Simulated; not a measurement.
Compounds of Si with 4 ligands, in which OCH3 is traded for H. Quantity: electronic atomisation energy to ground-state atoms, in kcal/mol. Each molecule is optimised on its own at B3LYP-D3(BJ)/def2-TZVP, one conformer each, not searched for the lowest. Cores are frozen in the correlated levels unless marked. UHF or UKS for open shells. Spin-orbit coupling is left out. No relativistic terms. CBS(X,Y): correlation extrapolated as X^-3; Hartree-Fock from the larger set. The bracket is a focal-point correction in the basis named. The first level has limits of its own: it lacks core correlation, which all-electron functionals hold.

| n(H) | species (SMILES) | RI-MP2/CBS(cc-pV(T+d)Z,cc-pV(Q+d)Z)+[CCSD(T)-MP2]/cc-pV(T+d)Z | PBE/def2-TZVPD | r2SCAN-D4/def2-TZVPD (unnamed code + dftd4) |
|---|---|---|---|---|
| 1 | CO[SiH](OC)OC | 1599.7 | 1608.1 | 1595.4 |
| 2 | CO[SiH2]OC | ? | ? | ? |
| 3 | CO[SiH3] | 745.6 | 740.6 | 741.1 |
| 4 | [SiH4] (SiH4) | 325.9 | 313.5 | 321.7 |

**Question.** Fit a straight line through the known rows at each level by least squares, predict the withheld row (n(H) = 2), and compare with the run.

**Answer.** 
- The known rows have mean n(H) = 2.66667 and Σ(n(H) - mean)² = 4.6667.
- RI-MP2/CBS(cc-pV(T+d)Z,cc-pV(Q+d)Z)+[CCSD(T)-MP2]/cc-pV(T+d)Z: mean 890.400, Σ(n(H) - mean)(y - mean) = -1983.100, slope -424.947 kcal/mol a step; the line gives 890.400 + (-424.947)×(2 - 2.66667) = 1173.7; the run gives 1172.4, -1.3 from the line, whose largest residual on the known rows is 3.2.
- PBE/def2-TZVPD: mean 887.400, Σ(n(H) - mean)(y - mean) = -2015.300, slope -431.847 kcal/mol a step; the line gives 887.400 + (-431.847)×(2 - 2.66667) = 1175.3; the run gives 1174.3, -1.0 from the line, whose largest residual on the known rows is 2.9.
- r2SCAN-D4/def2-TZVPD: mean 886.067, Σ(n(H) - mean)(y - mean) = -1983.033, slope -424.933 kcal/mol a step; the line gives 886.067 + (-424.933)×(2 - 2.66667) = 1169.4; the run gives 1167.7, -1.7 from the line, whose largest residual on the known rows is 3.3.
- PBE minus the first level along the series: +8.4, +1.9, -5.0, -12.4 kcal/mol.
